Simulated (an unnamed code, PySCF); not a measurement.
Wanted: the gas-phase enthalpy of formation of CC(F)F at 298 K. Reaction (SMILES): CC(F)F [1,1-difluoroethane] + 2 C (CH4) -> CC (C2H6) [ethane] + 2 CF (CH3F) [fluoromethane]; bond separation energy.

Each molecule is optimised on its own at B3LYP-D3(BJ)/def2-TZVP (unnamed code). Correlated levels leave the core frozen unless marked. UHF or UKS for open shells. No spin-orbit coupling. Non-relativistic. Basis-set limits of correlation are two-point, X^-3; Hartree-Fock from the larger set. [CCSD(T)-MP2]/basis is that difference in the basis named. Thermal terms are rigid-rotor harmonic-oscillator values from B3LYP-D3(BJ) frequencies (unnamed code or PySCF) at 298.15 K and 1 atm. 1 Eh = 627.5095 kcal/mol. PBE is always shown; the other two functionals were drawn at random. The atomisation route leaves out scalar relativity and anharmonic zero-point terms, the atoms' spin-orbit terms, and in the frozen-core level the core correlation. Atomic data: G2/97 table in ASE.

Tabulated enthalpies of formation of the partners: C (CH4) -17.8 kcal/mol, ATcT 1.112; CC (C2H6) -20.0 kcal/mol, ATcT 1.112; CF (CH3F) -56.5 kcal/mol, ATcT 1.112. G2/97 and CRC values are older and not checked against later work.

| level | computed ΔH of the reaction (kcal/mol) | ΔHf by atomisation and measured atoms (kcal/mol) |
|---|---|---|
| PBE/def2-TZVPD (unnamed code) | 22.6 | -137.9 |
| wB97M-V/def2-TZVPD (unnamed code) | 23.3 | -121.5 |
| wB97X-V/def2-TZVPD (unnamed code) | 22.7 | -121.3 |
| RI-MP2/CBS(cc-pVTZ,cc-pVQZ)+[CCSD(T)-MP2]/cc-pVTZ (unnamed code) | 23.1 | -121.2 |

Derive ΔHf from the reaction at each level, and compare how far the levels part by the two routes.


The partners sum to -97.4 kcal/mol (products minus other reactants), so ΔHf = (-97.4 - ΔH):
- PBE/def2-TZVPD: -120.0; errors -1.2 by the reaction, -19.1 by atomisation
- wB97M-V/def2-TZVPD: -120.7; errors -1.9 by the reaction, -2.7 by atomisation
- wB97X-V/def2-TZVPD: -120.1; errors -1.3 by the reaction, -2.5 by atomisation
- RI-MP2/CBS(cc-pVTZ,cc-pVQZ)+[CCSD(T)-MP2]/cc-pVTZ: -120.5; errors -1.7 by the reaction, -2.4 by atomisation
All levels span 0.7 kcal/mol by the reaction and 16.7 by atomisation; without PBE they span 0.6 and 0.3. The errors are against the measured -118.8 kcal/mol (CRC Handbook).
